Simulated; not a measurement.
# BSiH (singlet): the correlation ladder at distance Si1–H3 = 1.701 Å, 6-31G

The task here is to estimate one member of a computed series from the others.

Method: 6-31G, core rule «outside noble gas», up to 6 orbitals frozen; program: unnamed code, Gaussian basis.

The runs, in order: UHF; CCSD(T) on RHF; CCSD(T) on UHF; BCCD(T) on RHF; CISD; CCSDT(Q) on RHF; CCSDT(Q) on UHF; CISDTQ; CCSDTQ on RHF; CCSDTQ on UHF; CASSCF and MRCISD+Q, 2 electrons in 2 orbitals; CASSCF and NEVPT2, 2 electrons in 2 orbitals; CASSCF and MRCISD+Q, 8 electrons in 9 orbitals; CASSCF and MRCISD+Q(relaxed), 8 electrons in 9 orbitals; CASSCF and NEVPT2, 8 electrons in 9 orbitals; Full CI.

29 further runs of the same task are left out: 12 for a known fault of the program, 13 that didn't finish, 4 set aside as unsound or not needed.

## The geometry

The geometry derives from a PBE0/def2-TZVP stationary point (not a proven minimum). One bond is set to the value named and the two fragments are kept rigid.

3 atoms, charge 0, spin multiplicity 1.

Atoms are counted from 1 here; the program's logs count them from 0.

Bond lengths: Si1–B2 2.039 Å, Si1–H3 1.701 Å. Angles: B2–Si1–H3 180.0°.

Geometry (Å):

```xyz
3

Si    0.00000    0.00000    0.11252
B     0.00000    0.00000   -1.92604
H     0.00000    0.00000    1.81352
```

Set-up of the first run:

The input, in.yaml:

```yaml
crystal:
  periodic: [false, false, false]
  atoms:
    - {symbol: Si, position_ang: [0.000000, 0.000000, 0.112519]}
    - {symbol: B, position_ang: [0.000000, 0.000000, -1.926037]}
    - {symbol: H, position_ang: [0.000000, 0.000000, 1.813519]}
basis:
  gaussian: {orbitals: 6-31G}
magnetization: {spin_polarized: true, initial_magnetization: 0}
hamiltonian: {xc: hf}
output: {orbitals: {seedname: orbitals}}
```

Launch:

```bash
$ dft run in.yaml --threads 1 --pin off --events-out ev --progress --plain --max-ram 2393MiB
```

Steps of the session up to this table: UHF; CCSD(T) on RHF; CCSD(T) on UHF; BCCD(T) on RHF; CISD; CCSDT(Q) on RHF; CCSDT(Q) on UHF; CISDTQ; CCSDTQ on RHF; CCSDTQ on UHF; CASSCF and MRCISD+Q, 2 electrons in 2 orbitals; CASSCF and NEVPT2, 2 electrons in 2 orbitals; CASSCF and MRCISD+Q, 8 electrons in 9 orbitals; CASSCF and MRCISD+Q(relaxed), 8 electrons in 9 orbitals; CASSCF and NEVPT2, 8 electrons in 9 orbitals; Full CI.

One of the session's tables, all rows but one given; the rest of the session is left out.

```
                   method  from FCI (kJ/mol)
                      RHF             +377.3
                     RMP2             +133.5
                     CISD              +62.3
                    RCCSD              +33.0
                 RCCSD(T)              +14.3
                  BCCD(T)              +14.8
                   RCCSDT               +7.2
                   CISDTQ               +8.2
                RCCSDT(Q)               +2.8
                  RCCSDTQ                  ?
           CASSCF valence              +78.2
           NEVPT2 valence              +22.2
           MRCISD valence               +1.9
         MRCISD+Q valence               +0.1
MRCISD+Q(relaxed) valence               -0.5
                      FCI                  0
```

**Question.** Estimate the row for RCCSDTQ.

As computed: from FCI (kJ/mol): +0.6. In the column «from FCI (kJ/mol)» it lies between MRCISD+Q valence (+0.1) and MRCISD valence (+1.9).

Among the levels timed on like hardware and quicker than the yardstick, those that no quicker one beats, quickest first: CISD (0.36 s, +62.3 kJ/mol); BCCD(T) (0.39 s, +14.8 kJ/mol); RCCSD(T) (0.45 s, +14.3 kJ/mol); RCCSDT(Q) (0.87 s, +2.8 kJ/mol); MRCISD+Q valence (7 s, +0.1 kJ/mol).

Not comparable, so not listed: CASSCF and MRCISD+Q, 2 electrons in 2 orbitals (they don't share determinant, frozen orbitals or solution with the rows shown, or repeat one).

Limits of these values: The yardstick is full CI for this spin, exact in this basis with these frozen cores. Left out of the table: CASSCF pair, NEVPT2 pair (the active space lost an orbital or holds another state than full CI finds). Left out of the table: UHF, UMP2, UCCSD, UCCSD(T), UCCSDT, UCCSDT(Q), UCCSDTQ (another determinant or state than the rows shown). The program flags RCCSDT(Q), RCCSDTQ as in doubt, so those rows may rest on another solution; read them beside their warnings. MRCISD+Q(relaxed) valence falls below full CI: the +Q correction isn't variational, and the cores differ from full CI's. With 2.2 effectively unpaired electrons against 0 the state is strongly multireference. Of the multireference levels listed MRCISD+Q valence comes nearest in total energy (+0.1 kJ/mol), which doesn't show that its space is the better one. Warnings in the runs' records: large difference, other roots, passed over end.

Time and hardware: 16 timed runs behind this (inputs of 3 atoms) took 0.36 to 33 s of wall time each (median 2.6 s), on one thread of Arm Neoverse V2. For example: BCCD(T)/6-31G, 0.39 s; CCSD(T)/6-31G (2 runs), 0.45 to 3.5 s each; CCSDT(Q)/6-31G (2 runs), 0.87 to 6.5 s each; CCSDTQ/6-31G (2 runs), 7.5 to 33 s each. Each time covers all that its run computed. The hosts were shared, and the program was a development build.
